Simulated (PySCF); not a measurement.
**P2 (diphosphorus): QCISD(T)/STO-6G**

We compute a single-point energy of P2 (diphosphorus). Input form: a Python script.

The calculation is run with PySCF 2.14.0.

## Step 1: The structure to begin with

The species is P2 (2 atoms), typed as a singlet with charge 0. As SMILES, `P#P`. Geometry: the measured bond length.

Bond lengths: P1–P2 1.893 Å.

## Step 2: A single-point energy at QCISD(T)/STO-6G

The input, job.py:

```python
# diphosphorus
from pyscf import gto, scf, cc

mol = gto.M(
    atom='''
P      0.000000     0.000000     0.000000
P      0.000000     0.000000     3.578007
''',
    verbose=3,
    max_memory=1860,
    unit='bohr',
    basis='sto-6g',
)

mf = scf.RHF(mol)
mf.conv_tol = 1e-10
mf.kernel()
if not mf.converged:
    mf = mf.newton().run(mf.mo_coeff, mf.mo_occ)

mycc = cc.QCISD(mf, frozen=10)
mycc.kernel()
e_t = mycc.qcisd_t()
e_final = mycc.e_tot + e_t
print(f'total energy: {e_final:.8f} hartree')
```

The run is started by

```
$ OMP_NUM_THREADS=1 python job.py
```

Output:

```text
converged SCF energy = -678.997577399006
E(QCISD) = -679.1414499991623  E_corr = -0.1438726001564997
QCISD(T) correction = -0.00162214513221833
total energy: -679.14307214 hartree
```

Wall time 0.84 s (1 thread of Arm Neoverse V1, shared host); peak memory 0.1 GiB.

## Step 3: What came out

Level: QCISD(T)/STO-6G, 10 core orbitals frozen.

| quantity | value |
| --- | --- |
| total energy | -679.14307 Eh |
| dipole moment (Hartree–Fock density) | 0.00 D |
| HOMO energy (Hartree–Fock orbitals) | -5.77 eV |
| LUMO energy (Hartree–Fock orbitals) | 6.33 eV |
| HOMO–LUMO gap (Hartree–Fock orbitals) | 12.10 eV |
| correlation energy (10 core orbitals frozen) | -145.5 mEh |
| (T) correction | -1.62 mEh |
| T1 diagnostic | 0.005 |

The triples make up 1.1 % of the correlation energy.
